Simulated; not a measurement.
Input file:

```yaml
crystal:
  periodic: [false, false, false]
  atoms:
    - {symbol: P, position_ang: [0.000000, 0.055371, 0.480770]}
    - {symbol: Li, position_ang: [0.000000, 0.026942, -2.585634]}
    - {symbol: H, position_ang: [0.000000, 0.532352, 1.828696]}
    - {symbol: H, position_ang: [0.000000, -2.419437, 1.202855]}
basis:
  gaussian: {orbitals: 6-31G}
magnetization: {spin_polarized: false, initial_magnetization: 2}
correlation: {method: ccsdt_q, electrons: outside_noble_gas}
```

```sh
$ dft run in.yaml --threads 1 --pin off --events-out ev --progress --plain --max-ram 2393MiB
```

Log:

```
535 factors; integrals over basis functions are off by at most 2.1e-7 eV
mean field evaluation 1: about -9499.7478 eV, gradient 7.0e0 eV
mean field evaluation 2: about -9499.7858 eV, gradient 7.1e0 eV
mean field evaluation 4: about -9500.2195 eV, gradient 3.7e0 eV
mean field evaluation 8: about -9500.2196 eV, gradient 3.7e0 eV
mean field evaluation 16: about -9500.8157 eV, gradient 3.5e-5 eV
mean field evaluation 32: about -9495.0395 eV, gradient 1.3e1 eV
mean field evaluation 64: about -9500.4160 eV, gradient 4.9e-1 eV
mean field evaluation 96: about -9500.3636 eV, gradient 1.1e0 eV
mean field evaluation 128: about -9500.7007 eV, gradient 1.9e0 eV
mean field evaluation 160: about -9500.4199 eV, gradient 2.6e-3 eV
...
cycle  25  -3.61066442 eV  change    1.2e-5 eV  update   7.0e-6
cycle  26  -3.61065611 eV  change    8.3e-6 eV  update   4.3e-6
cycle  27  -3.61065176 eV  change    4.3e-6 eV  update   3.0e-6
cycle  28  -3.61065414 eV  change   -2.4e-6 eV  update   1.8e-6
cycle  29  -3.61065441 eV  change   -2.8e-7 eV  update   1.2e-6
cycle  30  -3.61065473 eV  change   -3.2e-7 eV  update   9.4e-7
cycle  31  -3.61065388 eV  change    8.5e-7 eV  update   7.3e-7
cycle  32  -3.61065322 eV  change    6.6e-7 eV  update   5.7e-7
cycle  33  -3.61065349 eV  change   -2.7e-7 eV  update   4.9e-7
cycle  34  -3.61065347 eV  change    1.6e-8 eV  update   4.5e-7
perturbative correction -0.00466266 eV, -0.0001713497 hartree
WARN: these amplitudes may be one of several solutions (largest doubles amplitude 0.41, level shift 2.50 eV)
Total energy: -9503.08770192 eV, -349.2320316215 hartree
```

Ran on 1 thread of Intel Xeon, shared host: 8.5 s wall, 0.16 GiB peak host memory.
